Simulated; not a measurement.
The input, for the program:

```yaml
crystal:
  periodic: [false, false, false]
  atoms:
    - {symbol: Al, position_ang: [0.000000, -0.084552, 0.525658]}
    - {symbol: C, position_ang: [0.000000, -0.084552, -1.319389]}
    - {symbol: H, position_ang: [0.000000, 4.872463, 2.854935]}
    - {symbol: H, position_ang: [0.000000, -1.517028, 1.198772]}
    - {symbol: H, position_ang: [0.000000, -0.084552, -2.403078]}
basis:
  gaussian: {orbitals: 6-31G}
correlation: {active_space: {window: {electrons: 2, orbitals: 2}}}
magnetization: {spin_polarized: true, initial_magnetization: 0}
```

```sh
$ dft run in.yaml --threads 1 --pin off --events-out ev --progress --plain --max-ram 2393MiB
```

Problem. One thing in this input was set wrong on purpose, beside settings that are merely unusual. What is the gravest fault, and what does the program do?

Solution. Active space on unrestricted orbitals. How the run ends: refused.
```
Error: invalid value for `correlation.active_space`: it starts from restricted Hartree–Fock orbitals; set hamiltonian.xc: hf without magnetization.spin_polarized
```

Run time: the run behind this (5 atoms in its input) lasted 0.03 s of wall time on one thread of Arm Neoverse V1. The host was shared with other jobs. The program was a development build.
